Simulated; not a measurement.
A run for the program: FCI/6-31G on CS, a point of a bond scan (R = 1.685 Å).

Input:
```yaml
crystal:
  periodic: [false, false, false]
  atoms:
    - {symbol: C, position_ang: [-0.00000000, -0.00000000, -1.11416208]}
    - {symbol: S, position_ang: [0.00000000, 0.00000000, 0.57100807]}
basis:
  gaussian:
    orbitals: 6-31G
magnetization: {spin_polarized: false}
correlation: {method: fci, electrons: outside_noble_gas}
```

Task: What total energy does the run end on?

Result: -435.4061 hartree.

Task: How many basis functions does it have, and what does it roughly cost on one machine?

Result: 22 functions; around 25 core-seconds (rough).
